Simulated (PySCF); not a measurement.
Na (SMILES [Na]), doublet (in this run its highest filled SCF level lies above zero, so its values depend strongly on the basis, on diffuse functions most of all). Base run: SVWN5/STO-3G (PySCF).

Geometry (Å):
```xyz
1

Na     0.0000     0.0000     0.0000
```
Charge 0, spin multiplicity 2.
Orbitals are unrestricted.
All else is at PySCF's defaults.
Base energy -159.21877 Eh.

The base run was repeated with changes; each row names its change, and settings that it needs were set with it.

```csv
change,ΔE vs base (eV),<S^2>,SCF cycles,outcome
base,0.00,0.750,5,converged
charge = -1; multiplicity = 1,12.40,0.000,11,converged
charge = 2; multiplicity = 2; reference = restricted open-shell,-,-,50,not converged
charge = 1; multiplicity = 3,-,-,50,not converged
charge = 0; multiplicity = 6; reference = restricted open-shell,-,-,50,not converged
reference = restricted open-shell,0.00,0.750,5,converged
charge = 1; multiplicity = 1,___,0.000,5,converged
charge = 2; multiplicity = 2,-,-,50,not converged
charge = 0; multiplicity = 6,80.90,8.750,13,converged
charge = 0; multiplicity = 4,37.61,3.750,25,converged
```

### Question
Some entries are withheld; supply them.

### Answer

- charge = 1; multiplicity = 1, ΔE vs base (eV): -1.71

The negative sign is a failure of the minimal STO-3G basis, which leaves the outer electron unbound here. The real Na atom has a positive ionisation energy: Na⁺ lies above Na.

Open shells are given as the SCF converged; they aren't shown to be the lowest states, and a large step between rows can be another state.

All states are at the same geometry, so the differences are vertical. Another spin state of an ion may lie lower. Anions depend strongly on diffuse functions, and one that lies above the neutral species isn't bound at this level. A row whose <S^2> is well above S(S+1) is a mixture of spin states.
